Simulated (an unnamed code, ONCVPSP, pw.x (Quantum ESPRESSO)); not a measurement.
# What a changed setting does to a pw.x run (fcc Ra)

Potential: optimised norm-conserving Vanderbilt (ONCV), ONCVPSP 4.0.1.1 (patched build), PBE; core [Xe] 4f14 5d10, reference 6s2 6p6 7s2; waves: 6s+7s: rc 2.45 bohr, ncon 4, nbas 8, qcut 4.5 1/bohr, 3 projectors, debl 1.6 Ha; 6p: rc 2.65 bohr, ncon 4, nbas 8, qcut 4.4 1/bohr, 2 projectors, debl 2.5 Ha; d scattering state at 0.4 Ha: rc 2.45 bohr, ncon 4, nbas 7, qcut 4.7 1/bohr, local; local part: the d channel; core correction: Teter function, fcfact 3.75, rcfact 1.4. In the d channel the program set the typed energies aside and used 0.050 Ha.

The reference run (k-mesh 9³, cutoffs 50/200 Ry, Fermi–Dirac 0.01 Ry, mixing_beta 0.4, conv_thr 1e-9, no spin) gives 0.44 GPa at 68.232 Å³/atom, where all-electron LAPW gives 0.38 GPa. This run, with its own iteration cap, changes diagonalization to cg.

```
&control
  calculation='scf', prefix='x', pseudo_dir='./', outdir='./tmp', tstress=.true., disk_io='none'
/
&system
  ibrav=0, nat=1, ntyp=1, ecutwfc=50, ecutrho=200, nbnd=12,
  occupations='smearing', smearing='fd', degauss=0.01
/
&electrons
  conv_thr=1e-09, mixing_beta=0.4, electron_maxstep=70, diagonalization='cg'
/
ATOMIC_SPECIES
Ra 1.0 Ra.UPF
CELL_PARAMETERS angstrom
  0.00000000 3.24329188 3.24329188
  3.24329188 0.00000000 3.24329188
  3.24329188 3.24329188 0.00000000
ATOMIC_POSITIONS crystal
Ra 0.0000 0.0000 0.0000
K_POINTS automatic
9 9 9 0 0 0
```

```bash
pw.x < Ra.scf.in > Ra.scf.out
```

Task: How does the run end?

Result: It converges in 8 iterations; the free energy moves by +0.0 meV/atom and the pressure by +0.00 GPa. The result is that of the reference run.

```
Message from routine setup:
     using ibrav=0 with symmetry is DISCOURAGED, use correct ibrav instead
     lattice parameter (alat)  =       8.6676  a.u.
     unit-cell volume          =     460.4524 (a.u.)^3
     number of electrons       =        10.00
     number of Kohn-Sham states=           12
     kinetic-energy cutoff     =      50.0000  Ry
     charge density cutoff     =     200.0000  Ry
     scf convergence threshold =      1.0E-09
     Exchange-correlation= PBE
     number of k points=    35  Fermi-Dirac smearing, width (Ry)=  0.0100
     iteration #  1     ecut=    50.00 Ry     beta= 0.40
     c_bands:  1 eigenvalues not converged
     c_bands:  1 eigenvalues not converged
     c_bands:  2 eigenvalues not converged
     c_bands:  1 eigenvalues not converged
     c_bands:  1 eigenvalues not converged
     c_bands:  1 eigenvalues not converged
     [... 1 repeated lines left out ...]
     total energy              =     -53.65494981 Ry
     estimated scf accuracy    <       0.00122125 Ry
     iteration #  2     ecut=    50.00 Ry     beta= 0.40
     total energy              =     -53.65497127 Ry
     estimated scf accuracy    <       0.00027645 Ry
     iteration #  3     ecut=    50.00 Ry     beta= 0.40
     total energy              =     -53.65503416 Ry
     estimated scf accuracy    <       0.00001848 Ry
     iteration #  4     ecut=    50.00 Ry     beta= 0.40
     total energy              =     -53.65503360 Ry
     estimated scf accuracy    <       0.00000894 Ry
     iteration #  5     ecut=    50.00 Ry     beta= 0.40
     total energy              =     -53.65503531 Ry
     estimated scf accuracy    <       0.00000001 Ry
     iteration #  6     ecut=    50.00 Ry     beta= 0.40
     total energy              =     -53.65503536 Ry
     estimated scf accuracy    <       0.00000002 Ry
     iteration #  7     ecut=    50.00 Ry     beta= 0.40
     total energy              =     -53.65503535 Ry
     estimated scf accuracy    <          8.5E-09 Ry
     iteration #  8     ecut=    50.00 Ry     beta= 0.40
     the Fermi energy is     6.2171 ev
!    total energy              =     -53.65503536 Ry
     estimated scf accuracy    <          2.2E-10 Ry
     smearing contrib. (-TS)   =      -0.00589637 Ry
     The total energy is F=E-TS. E is the sum of the following terms:
     one-electron contribution =     -10.52067688 Ry
     hartree contribution      =       7.41112800 Ry
     xc contribution           =     -13.13616456 Ry
     ewald contribution        =     -37.40342555 Ry
     convergence has been achieved in   8 iterations
          total   stress  (Ry/bohr**3)                   (kbar)     P=        4.36
     Message from routine punch:
     Nothing written, as per user request (disk_io='none')
```

The run took about 38 s on one core of a shared host (Neoverse-N1, 64 threads, 124 GiB, load 52).

The version of Quantum ESPRESSO was 7.5.
